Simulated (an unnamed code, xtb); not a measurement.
System: Na2, charge 0, multiplicity 1. SMILES: [Na][Na]

Atoms: Na1, Na2. Bonds: Na1-Na2.

Optimised bond lengths (Å) and angles (degrees) at several levels: GFN-FF with xtb; GFN1-xTB with xtb; GFN2-xTB with xtb; SVWN5/def2-TZVP with the unnamed code; PBE/def2-TZVP with the unnamed code; r2SCAN/def2-TZVP with the unnamed code; MP2/def2-TZVP with the unnamed code.

| coordinate | GFN-FF | GFN1-xTB | GFN2-xTB | SVWN5/def2-TZVP | PBE/def2-TZVP | r2SCAN/def2-TZVP | MP2/def2-TZVP |
|---|---|---|---|---|---|---|---|
| Na1-Na2 | 3.238 | 2.866 | 2.733 | 3.008 | 3.092 | [?] | 3.191 |

Q: What belongs in the gaps?

A: 
- Na1-Na2, r2SCAN/def2-TZVP: 3.142
